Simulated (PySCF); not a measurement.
Core binding energy against partial charge

Compound: C4H10O.
Numbering: `[CH3:1][CH:2]([CH3:3])[CH2:4][OH:5]`

Structure used (PBE0-D3(BJ)/def2-TZVP), in Å, numbered top down from 1:
```
atom  x, y, z in Å
C1     1.298   -0.704   -0.099
C2     0.057    0.050    0.351
C3     0.263    1.556    0.289
C4    -1.159   -0.344   -0.476
O5    -1.473   -1.719   -0.408
H6     2.150   -0.486    0.551
H7     1.572   -0.412   -1.118
H8     1.127   -1.781   -0.095
H9    -0.156   -0.223    1.395
H10    1.110    1.862    0.906
H11   -0.620    2.099    0.636
H12    0.470    1.875   -0.737
H13   -0.964   -0.137   -1.533
H14   -2.021    0.270   -0.177
H15   -1.682   -1.932    0.505
```

Binding energies: delta-SCF UKS SCAN, pcX-3 on the ionised atom, pcseg-2 elsewhere, spin-free X2C in PySCF. Charges: PBE0/pcSseg-2 ground-state density, for the ionised atom.

```
atom             environment  C 1s (eV)  Mulliken (e)  IAO (e)  Hirshfeld (e)  ESP (e)
  C1           methyl carbon     290.29        -0.062   -0.432         -0.129   -0.453
  C2           sp3 CH carbon     290.57        -0.086   -0.107         -0.036   +0.439
  C4  carbinol carbon (C–OH)     291.86        +0.222   -0.048         -0.009   +0.097
```

Question: Give the correlation coefficient and slope of binding energy on charge for each scheme.

Answer: Mulliken: r = 0.97, slope 4.8 eV per e; Hirshfeld: r = 0.79, slope 10.5 eV per e; IAO: r = 0.74, slope 3.0 eV per e; ESP: r = 0.29, slope 0.5 eV per e. Mulliken charges have the highest r, on only 3 points.

Question: The point-charge model writes a binding energy as kq + V + constant, with V the potential of the other atoms' charges at the site. What does it give with the Hirshfeld charges?

Answer: V = Σ 14.40 eV Å × q/r over all other atoms: +1.33 eV at C1, -0.28 eV at C2, -0.43 eV at C4. Fitting binding energy − V to q gives k = 25.8 eV per e and leaves an rms residual of 0.31 eV, against 0.42 eV for the fit on q alone. The model has no term for differences in relaxation between sites.

One conformer (not necessarily the lowest) at the PBE0-D3(BJ)/def2-TZVP geometry, without solvent, vibrations or thermal averaging.

Time and hardware: of two timed runs behind this (inputs of 15 atoms), the shorter took 1.7 min of wall time and the longer 3.2 min, on 2 threads of Intel Xeon at 2.5 GHz. Of these: PBE0/pcSseg-2 NMR shielding, 1.7 min. The hosts were shared with other jobs.
